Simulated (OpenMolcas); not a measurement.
# A workflow on C4H11N (tert-butylamine)

We compute a single-point energy (singlet C4H11N, HF/ANO-RCC-MB), then the vertical excitations (singlet C4H11N, CASSCF(2,2)/ANO-RCC-VDZP), then the vertical excitations (singlet C4H11N, CASSCF(2,2)/ANO-RCC-VDZP), then the vertical excitations (singlet C4H11N, CASPT2[IPEA 0](2,2)/ANO-RCC-VDZP), then the vertical excitations (singlet C4H11N, MC-PDFT[tOreLYP](2,2)/ANO-RCC-VDZP), then a single-point energy (doublet C4H11N+, SC-NEVPT2(1,2)/ANO-RCC-VDZP) of C4H11N. 

Program for the calculation: OpenMolcas 26.06.

1 further run of the same task is left out (it didn't finish).

### 1 Starting point

C4H11N has 16 atoms, charge 0, and is taken as a singlet. As SMILES, `CC(C)(C)N`. The coordinates come from a PBE0-D4/def2-TZVP relaxation. This is one conformer, not always the lowest.

Bond lengths: C1–C2 1.523 Å, C2–C3 1.523 Å, C2–C4 1.530 Å, C2–N5 1.464 Å, C1–H6 1.092 Å, C1–H7 1.094 Å, C1–H8 1.092 Å, C3–H9 1.094 Å, C3–H10 1.092 Å, C3–H11 1.092 Å, C4–H12 1.094 Å, C4–H13 1.094 Å, C4–H14 1.094 Å, N5–H15 1.014 Å, N5–H16 1.014 Å. Some angles: C1–C2–C3 110.0°, C1–C2–C4 109.8°, C1–C2–N5 107.4°, C3–C2–C4 109.8°, C3–C2–N5 107.4°, C4–C2–N5 112.4°, C2–C1–H6 110.3°, C2–C1–H7 110.8°, C2–C1–H8 111.0°, C2–C3–H9 110.8°.

### 2 The energy at HF/ANO-RCC-MB (DKH2) (run 1)

step1.input

```
* C4H11N Hartree-Fock
>>> EXPORT MOLCAS_PRINT=2

&GATEWAY
 COORD
 16
 angstrom
 C       -0.239600       0.658600      -1.338700
 C       -0.060500       0.097800       0.065900
 C        1.355300       0.368900       0.557100
 C       -0.325800      -1.408700       0.058800
 N       -0.977400       0.822100       0.947900
 H       -0.050800       1.733700      -1.344200
 H       -1.260100       0.490800      -1.696400
 H        0.443500       0.177300      -2.042300
 H        1.492100      -0.009500       1.574800
 H        1.554700       1.442100       0.564700
 H        2.092300      -0.121800      -0.082800
 H       -0.212700      -1.824800       1.064200
 H        0.365500      -1.938200      -0.603300
 H       -1.344000      -1.619200      -0.281400
 H       -0.896300       0.471000       1.896000
 H       -1.936300       0.660000       0.659900
 BASIS=ANO-RCC-MB
 GROUP=NoSym

&SEWARD

&SCF
 PRORBITALS=1 2

&LOCALISATION
 OCCUPIED
 FREEZE
 PIPEK-MEZEY

&LOCALISATION
 FILEORB=$Project.LocOrb
 VIRTUAL
 PIPEK-MEZEY
```

The run is started by

```console
export MOLCAS_MEM=1860
pymolcas step1.input > step1.log
```

The program printed:

```text
--- Start Module: gateway ---
[...]
--- Stop Module: gateway /rc=_RC_ALL_IS_WELL_ ---
[...]
      Basis functions           36
[...]
       Convergence after   9 Iterations
[...]
::    Total SCF energy                               -212.1610638658
[...]
      Total spin, S                                     0.0000000000
[...]
      Total electronic charge=   42.000000
      Total            charge=   -0.000000
[...]
      Dipole Moment (debye):
      Origin of the operator (angstrom)=   -0.0641    0.1035    0.0697
                   X= -3.6858E-01               Y= -1.2688E+00               Z=  1.1624E-01           Total=  1.3264E+00
      Quadrupole Moment (debye*angstrom):
[...]
--- Start Module: localisation ---
[...]
--- Stop Module: localisation /rc=_RC_ALL_IS_WELL_ ---
--- Start Module: localisation ---
[...]
--- Stop Module: localisation /rc=_RC_ALL_IS_WELL_ ---
[...]
```

Run time: 4.8 s. Hardware: 1 thread of Intel Xeon 6975P-C (Granite Rapids), shared host; peak memory 0.39 GiB.

### 3 The excited states at CASSCF(2,2)/ANO-RCC-VDZP (DKH2, RICD fitting, 3 states averaged) (run 2)

step2.input

```
* C4H11N CASSCF

&gateway
 coord
 16
 angstrom
 C       -0.239600       0.658600      -1.338700
 C       -0.060500       0.097800       0.065900
 C        1.355300       0.368900       0.557100
 C       -0.325800      -1.408700       0.058800
 N       -0.977400       0.822100       0.947900
 H       -0.050800       1.733700      -1.344200
 H       -1.260100       0.490800      -1.696400
 H        0.443500       0.177300      -2.042300
 H        1.492100      -0.009500       1.574800
 H        1.554700       1.442100       0.564700
 H        2.092300      -0.121800      -0.082800
 H       -0.212700      -1.824800       1.064200
 H        0.365500      -1.938200      -0.603300
 H       -1.344000      -1.619200      -0.281400
 H       -0.896300       0.471000       1.896000
 H       -1.936300       0.660000       0.659900
 basis
 ANO-RCC-MB
 group
 NoSym

&seward

&rasscf
 fileorb
 $CurrDir/step1.LocOrb
 alter
 2
 1 20 21
 1 22 33
 spin
 1
 nactel
 2 0 0
 inactive
 20
 ras2
 2
 ciroot
 3 3 1
 orblisting
 Nothing
>>> COPY $Project.RunFile RUNFIL1
>>> COPY $Project.RasOrb INPORB

&gateway
 coord
 16
 angstrom
 C       -0.239600       0.658600      -1.338700
 C       -0.060500       0.097800       0.065900
 C        1.355300       0.368900       0.557100
 C       -0.325800      -1.408700       0.058800
 N       -0.977400       0.822100       0.947900
 H       -0.050800       1.733700      -1.344200
 H       -1.260100       0.490800      -1.696400
 H        0.443500       0.177300      -2.042300
 H        1.492100      -0.009500       1.574800
 H        1.554700       1.442100       0.564700
 H        2.092300      -0.121800      -0.082800
 H       -0.212700      -1.824800       1.064200
 H        0.365500      -1.938200      -0.603300
 H       -1.344000      -1.619200      -0.281400
 H       -0.896300       0.471000       1.896000
 H       -1.936300       0.660000       0.659900
 basis
 ANO-RCC-VDZP
 group
 NoSym
 ricd

&seward
>>> COPY $Project.RunFile RUNFIL2

&expbas

&rasscf
 fileorb
 $Project.ExpOrb
 spin
 1
 nactel
 2 0 0
 inactive
 20
 ras2
 2
 ciroot
 3 3 1
 orblisting
 Nothing
```

The run is started by

```console
export MOLCAS_MEM=1860
pymolcas step2.input > step2.log
```

The program printed:

```text
--- Start Module: gateway ---
[...]
--- Stop Module: gateway /rc=_RC_ALL_IS_WELL_ ---
[...]
      Basis functions           36
[...]
      Number of active orbitals                  2
[...]
      Spin quantum number                      0.0
[...]
      Active orbitals                            2
[...]
      Number of CSFs                             3
[...]
      Number of root(s) required                 3
[...]
      Convergence after 36 iterations
[...]
      printout of CI-coefficients larger than  0.05 for root  1
      energy=    -212.147934
      conf/sym  11     Coeff  Weight
             1  20   0.78894 0.62243
             2  ud  -0.58720 0.34481
             3  02   0.18101 0.03277
[...]
      Natural orbitals and occupation numbers for root  1
      sym 1:   1.998247   0.001753
      Natural orbitals and occupation numbers for root  2
      sym 1:   1.014663   0.985337
      Natural orbitals and occupation numbers for root  3
      sym 1:   0.001747   1.998253
      ************************************************************************************************************************
      *                                                    Final results                                                     *
[...]
::    RASSCF root number  1 Total energy:   -212.14793381
::    RASSCF root number  2 Total energy:   -211.67077426
::    RASSCF root number  3 Total energy:   -211.06572610
[...]
      Basis functions          125
[...]
--- Start Module: expbas ---
[...]
--- Stop Module: expbas /rc=_RC_ALL_IS_WELL_ ---
--- Start Module: rasscf ---
[...]
      Convergence after 22 iterations
[...]
      Natural orbitals and occupation numbers for root  1
      sym 1:   0.000294   1.999706
      Natural orbitals and occupation numbers for root  2
      sym 1:   0.963190   1.036810
      Natural orbitals and occupation numbers for root  3
      sym 1:   1.999722   0.000278
      ************************************************************************************************************************
      *                                                    Final results                                                     *
[...]
::    RASSCF root number  1 Total energy:   -212.45181268
::    RASSCF root number  2 Total energy:   -212.24648207
::    RASSCF root number  3 Total energy:   -211.83709588
[...]
      Total electronic charge=   42.000000
      Total            charge=   -0.000000
[...]
      Dipole Moment (debye):
      Origin of the operator (angstrom)=   -0.0641    0.1035    0.0697
                   X=  6.6205E+00               Y= -9.5964E-01               Z= -5.7166E+00           Total=  8.7995E+00
      Quadrupole Moment (debye*angstrom):
[...]
```

It took 17 s on 1 thread of Intel Xeon 6975P-C (Granite Rapids), shared host; peak memory 0.39 GiB.

The roots found:

| excited state | energy (eV) |
| --- | --- |
| 1 | 5.587 |
| 2 | 16.727 |

### 4 The excited states at CASSCF(2,2)/ANO-RCC-VDZP (DKH2, RICD fitting, 3 states averaged) (run 3)

step3.input

```
&GATEWAY
  Coord
  16
  angstrom
  C       -0.239600       0.658600      -1.338700
  C       -0.060500       0.097800       0.065900
  C        1.355300       0.368900       0.557100
  C       -0.325800      -1.408700       0.058800
  N       -0.977400       0.822100       0.947900
  H       -0.050800       1.733700      -1.344200
  H       -1.260100       0.490800      -1.696400
  H        0.443500       0.177300      -2.042300
  H        1.492100      -0.009500       1.574800
  H        1.554700       1.442100       0.564700
  H        2.092300      -0.121800      -0.082800
  H       -0.212700      -1.824800       1.064200
  H        0.365500      -1.938200      -0.603300
  H       -1.344000      -1.619200      -0.281400
  H       -0.896300       0.471000       1.896000
  H       -1.936300       0.660000       0.659900
  Basis=ANO-RCC-VDZP
  Group=NoSym
  RICD

&SEWARD

&RASSCF
  FileOrb=$CurrDir/step2.RasOrb
  Spin=1
  Nactel=2 0 0
  Inactive=20
  Ras2=2
  CIRoot=3 3 1
  OrbListing=Nothing

&RASSI
  NrOfJobIphs=1 all
```

The run is started by

```console
export MOLCAS_MEM=1860
pymolcas step3.input > step3.log
```

The program printed:

```text
--- Start Module: gateway ---
[...]
--- Stop Module: gateway /rc=_RC_ALL_IS_WELL_ ---
[...]
      Basis functions          125
[...]
--- Start Module: rasscf ---
[...]
      Number of active orbitals                  2
[...]
      Spin quantum number                      0.0
[...]
      Active orbitals                            2
[...]
      Number of CSFs                             3
[...]
      Number of root(s) required                 3
[...]
      Convergence after  4 iterations
[...]
      printout of CI-coefficients larger than  0.05 for root  1
      energy=    -212.451813
      conf/sym  11     Coeff  Weight
             1  20   0.40758 0.16612
             2  ud  -0.70514 0.49722
             3  02   0.58022 0.33666
[...]
      Natural orbitals and occupation numbers for root  1
      sym 1:   0.000294   1.999706
      Natural orbitals and occupation numbers for root  2
      sym 1:   0.963188   1.036812
      Natural orbitals and occupation numbers for root  3
      sym 1:   1.999722   0.000278
      ************************************************************************************************************************
      *                                                    Final results                                                     *
[...]
::    RASSCF root number  1 Total energy:   -212.45181334
::    RASSCF root number  2 Total energy:   -212.24648179
::    RASSCF root number  3 Total energy:   -211.83709550
[...]
      Total electronic charge=   42.000000
      Total            charge=   -0.000000
[...]
      Dipole Moment (debye):
      Origin of the operator (angstrom)=   -0.0641    0.1035    0.0697
                   X=  6.6207E+00               Y= -9.5985E-01               Z= -5.7168E+00           Total=  8.7998E+00
      Quadrupole Moment (debye*angstrom):
[...]
--- Stop Module: rasscf /rc=_RC_ALL_IS_WELL_ ---
[...]
--- Start Module: rassi ---
[...]
::    RASSI State    1     Total energy:    -212.45181333747976
::    RASSI State    2     Total energy:    -212.24648179086668
::    RASSI State    3     Total energy:    -211.83709550355360
[...]
  SPIN-FREE ENERGIES:
  (Shifted by EMIN (a.u.) =       -212.4518133375)
 SF State       Relative EMIN(au)   Rel lowest level(eV)    D:o, cm**(-1)
     1             0.0000000000        0.0000000000              0.0000
     2             0.2053315466        5.5873560234          45065.0655
     3             0.6147178339       16.7273244113         134914.9700
[...]
--- Stop Module: rassi /rc=_RC_ALL_IS_WELL_ ---
[...]
```

Run time: 8.1 s. Hardware: 1 thread of Intel Xeon 6975P-C (Granite Rapids), shared host.

The roots found:

| excited state | energy (eV) | strength |
| --- | --- | --- |
| 1 | 5.587 | 0.0460 |
| 2 | 16.727 | 0.0005 |

[end of part 1 of 2]
